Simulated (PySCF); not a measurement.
Unrelated species, one level of theory. The calculation used TDDFT CAM-B3LYP/def2-SVPD, vertical, gas phase, core orbitals frozen in the response in PySCF 2.14.0, density-fitted response routines. Geometries: GFN2-xTB; one conformer of each isolated species. Triplets are in the Tamm–Dancoff approximation. 'Strongest' means the level of largest summed f among the lowest 8 singlets; it needn't be the same kind of state in each.

**Question.** Rank by computed lowest singlet excitation energy, lowest first.
A. `COC1=CC[P@H](=O)C1`
B. `F[Si](F)(F)F`
C. `COC1=CCC[P@H]1=O`
D. `F[C]F` [singlet]
E. `C=CC#C[SiH2]C`

**Answer.** D (4.63 eV), E (5.16 eV), C (5.92 eV), A (6.41 eV), B (11.12 eV).

| SMILES | S1 (eV) | first f ≥ 0.01 (nm) | LUMO (eV) | strongest (eV) | α (au) | S1 mainly |
| --- | --- | --- | --- | --- | --- | --- |
| F[C]F | 4.63 | 268 | -1.23 | 10.62 | 16.2 | H→L (99%) |
| C=CC#C[SiH2]C | 5.16 | 231 | -0.09 | 7.27 | 91.8 | H-1→L (92%) |
| COC1=CCC[P@H]1=O | 5.92 | 209 | 0.69 | 5.92 | 85.7 | H→L (94%) |
| COC1=CC[P@H](=O)C1 | 6.41 | 193 | 1.07 | 6.68 | 85.5 | H→L (89%) |
| F[Si](F)(F)F | 11.12 | 101 | 0.29 | 12.29 | 22.5 | H-2/H-1/H→L (≥91%) |

H and L stand for HOMO and LUMO. A slash joins orbitals within 0.01 eV of each other, whose weights are summed (≥ marks a lower bound).

Mean S1 by what the SMILES shows (count): single bonds only 7.88 eV (2); a double or triple bond but no aromatic ring 5.83 eV (3).

- `F[C]F`: Löwdin shares by element: HOMO carbon 63%, fluorine 37%; LUMO carbon 63%, fluorine 37%.
- `C=CC#C[SiH2]C`: Löwdin shares by element: HOMO carbon 87% or more; LUMO carbon 76% or more (atoms not listed hold the other 24%).
- `COC1=CCC[P@H]1=O`: Löwdin shares by element: HOMO carbon 54% or more, oxygen 26% or more (atoms not listed hold the other 20%); LUMO carbon 51% or more, phosphorus 15%, hydrogen 6% or more (atoms not listed hold the other 28%).
- `COC1=CC[P@H](=O)C1`: Löwdin shares by element: HOMO carbon 62% or more, oxygen 20% or more (atoms not listed hold the other 18%); LUMO carbon 36% or more, hydrogen 18% or more (atoms not listed hold the other 46%).
- `F[Si](F)(F)F`: Löwdin shares by element: HOMO (one of a set within 0.03 eV) fluorine 100%; LUMO silicon 65%, fluorine 26% or more.

Time and hardware: 5 timed runs behind this (TDDFT CAM-B3LYP/def2-SVPD; inputs of 3 to 17 atoms) needed 4.3 to 73 s of wall time each (median 63 s), on one thread of Arm Neoverse V1 or Intel Xeon at 2.5 GHz (where recorded). Some hosts were shared with other jobs, which can slow a run.
